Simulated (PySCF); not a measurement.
Gas-phase reaction: 5 t-C2H2Cl2 → 5 CCl2 + C3H4 (propyne) + 2 CH3

Method: PySCF energies (xtb for GFN2) plus ideal-gas RRHO corrections (1 bar). † marks an energy on the PBE0/def2-TZVP geometry and frequencies; other levels use their own. MP2 and CCSD(T) freeze the core. 6-31G* has spherical d functions here. Open shells (unrestricted): CH3 (multiplicity 2); the rest are closed-shell singlets. GFN2 has no spin-polarisation term. B3LYP is the form with VWN-RPA correlation. MP2 isn't extrapolated to the basis-set limit. CCSD(T) isn't extrapolated to the basis-set limit. Warning, large T1 diagnostic: CCl2 (CCSD(T)/def2-SVP†).

```csv
level,"ΔH°(298 K), kJ"
B3LYP/6-31G*,1633
B3LYP/def2-TZVP†,[?]
BLYP/def2-TZVP†,[?]
CCSD(T)/def2-SVP†,1646
GFN2-xTB,1634
HF/def2-TZVP†,1426
MP2/def2-SVP†,[?]
PBE0/def2-QZVP†,1641
PBE0/def2-SVP†,[?]
LDA/def2-TZVP†,1816
```

Task: Fill in the missing entries.

Result: 
- B3LYP/def2-TZVP†, ΔH°(298 K), kJ: 1549
- BLYP/def2-TZVP†, ΔH°(298 K), kJ: 1460
- MP2/def2-SVP†, ΔH°(298 K), kJ: 1771
- PBE0/def2-SVP†, ΔH°(298 K), kJ: 1723
